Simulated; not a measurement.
Species: BF, charge 0, multiplicity 1. 
Coordinates optimised at B3LYP-D3(BJ)/def2-TZVP:
SMILES: [B]F
```xyz
2

B      0.0000     0.0000    -0.8132
F      0.0000     0.0000     0.4518
```

Basis-set convergence of Hartree-Fock and CCSD correlation energies (hartree) with the program. Correlated levels leave the core frozen unless marked. Spin-orbit coupling is left out. Non-relativistic.

| basis | functions | E(HF) | E(corr, CCSD) |
|---|---|---|---|
| def2-SVP | 28 | -124.00282 | -0.26258 |
| def2-TZVPP | 62 | -124.16219 | -0.33284 |
| def2-QZVPP | 114 | -124.16801 | -0.35857 |

Extrapolating the two largest sets (X = 3 and 4) as X^-3: E(corr) = (64·(-0.35857) - 27·(-0.33284))/37 = -0.3773 Eh, an estimate of the basis-set limit. The largest set recovers 95.0 % of it, the smallest 69.6 %.
